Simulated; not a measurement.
Input (SVWN5/def2-TZVPD):

Input:
```yaml
crystal:
  periodic: [false, false, false]
  atoms:
    - {symbol: C, position_ang: [-0.00139165, -0.00334083, 0.58589379]}
    - {symbol: C, position_ang: [0.00267198, 1.27254219, -0.25206775]}
    - {symbol: C, position_ang: [-0.00144008, -1.26958484, -0.26657299]}
    - {symbol: H, position_ang: [-0.87744234, -0.00566370, 1.24134070]}
    - {symbol: H, position_ang: [0.87153550, -0.00851641, 1.24547871]}
    - {symbol: H, position_ang: [0.00264334, 2.16564392, 0.37573330]}
    - {symbol: H, position_ang: [-0.00436951, -2.16978780, 0.35099555]}
    - {symbol: H, position_ang: [0.88562788, 1.31645313, -0.89469099]}
    - {symbol: H, position_ang: [-0.87708528, 1.31932823, -0.89886150]}
    - {symbol: H, position_ang: [-0.88133215, -1.30614068, -0.91384229]}
    - {symbol: H, position_ang: [0.88138101, -1.30901578, -0.90967178]}
basis:
  gaussian:
    orbitals: def2-TZVPD
hamiltonian:
  xc: {name: SVWN5}
total_charge: 1
magnetization: {spin_polarized: true, initial_magnetization: 1}
```

Output:

```
Functional definition: SVWN5
integrals: 0.06 GiB planned
930 factors; their error is unknown
mean field: 0.86 GiB planned
mean field evaluation 1: about -3179.8597 eV, gradient 6.7e1 eV
mean field evaluation 2: about -3149.6940 eV, gradient 9.6e1 eV
mean field evaluation 4: about -3199.8779 eV, gradient 1.2e1 eV
mean field evaluation 8: about -3200.5784 eV, gradient 1.0e0 eV
mean field evaluation 16: about -3200.5416 eV, gradient 1.9e-3 eV
mean field evaluation 32: about -3198.5766 eV, gradient 9.1e0 eV
mean field evaluation 64: about -3200.5161 eV, gradient 6.3e-1 eV
mean field evaluation 96: about -3200.5416 eV, gradient 2.0e-6 eV
mean field -3200.54163103 eV, -117.6177355354 hartree, gradient 2.0e-6 eV, S^2 0.750859; 11 other end points of the search recorded, 0 dependent functions left out
reference -3200.54166682 eV, -117.6177368506 hartree; 13, 12 occupied and 170, 171 virtual orbitals, 930 factors
Total energy: -3200.54166682 eV, -117.6177368506 hartree
```

This state (charge 1, doublet) is run at the relaxed geometry of the species with charge 0 and multiplicity 1.
